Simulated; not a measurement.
Q: Name a neutral molecule of C, F, O and H with HOMO–LUMO gap (PBE/def2-TZVPP) between 7.15 and 7.45 eV and zero-point energy (PBE0-D4/def2-TZVP) between 117 and 133 kJ/mol (PBE0-D4/def2-TZVP geometry).

A: `OC(O)F` (7.30 eV, 130.7 kJ/mol). Other molecules can fit too; these were computed, each in one conformer that needn't be the lowest.

Wall-clock times of runs on this molecule (7 atoms): PBE0-D4/def2-TZVPP single point, 2.1 s; PBE0-D4/def2-TZVP vibrational analysis, 60 s. They ran on 2 threads of Arm Neoverse V1. The hosts were shared, and the program was a development build.
